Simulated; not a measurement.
Start from `CC1C=N1` and change one atom or group to get `CC1(S)C=N1`.

PBE0-D4/def2-TZVP geometries, multiplicity 1. Each molecule was computed in one conformer, which needn't be the lowest.

```
                                        property  `CC1C=N1`
  size of the dipole moment (PBE/def2-TZVPP) / D       2.07
             HOMO–LUMO gap (PBE/def2-TZVPP) / eV       4.60
             HOMO energy (B3LYP/def2-TZVPP) / eV      -7.38
               LUMO energy (PBE/def2-TZVPP) / eV      -1.67
size of the dipole moment (B3LYP/def2-TZVPP) / D       2.18
              HOMO energy (PBE0/def2-TZVPP) / eV      -7.59
```

**Question.** Give the same properties after the change, and the shifts. (An estimate is asked.)

**Answer.** Computed: 
| property | `CC1(S)C=N1` | shift |
| --- | --- | --- |
| size of the dipole moment (PBE/def2-TZVPP) / D | 2.16 | 0.09 |
| HOMO–LUMO gap (PBE/def2-TZVPP) / eV | 3.54 | -1.06 |
| HOMO energy (B3LYP/def2-TZVPP) / eV | -6.52 | 0.86 |
| LUMO energy (PBE/def2-TZVPP) / eV | -2.00 | -0.33 |
| size of the dipole moment (B3LYP/def2-TZVPP) / D | 2.26 | 0.08 |
| HOMO energy (PBE0/def2-TZVPP) / eV | -6.73 | 0.86 |

With PBE0 the HOMO rises by 0.86 eV and the LUMO falls by 0.37 eV, so the gap narrows by about 1.23 eV. PBE moves the HOMO by 0.73 eV and ωB97M-V by 0.97 eV. Dipoles are sizes alone; their direction can turn.

B3LYP here is the variant with VWN-RPA as its local correlation; programs differ in this.

Positive LUMOs are unbound, so they and the gaps depend on the basis.

Wall times of runs on species here (9 to 10 atoms): PBE0-D4/def2-TZVPP single point (2 runs), 1.9 to 2.6 s each on 2 to 4 threads; wB97M-V/def2-TZVPP single point (2 runs), 7.5 to 9.5 s each on 2 to 4 threads; B97M-V/def2-TZVPP single point, 9 s on 2 threads; PBE0-D4/def2-TZVP relaxation (2 runs), 18 s each on 2 to 4 threads; PBE0-D4/def2-TZVP vibrational analysis, 97 s on 2 threads. They ran on Arm Neoverse V1 or Arm Neoverse V2. The hosts were shared, and the program was a development build.
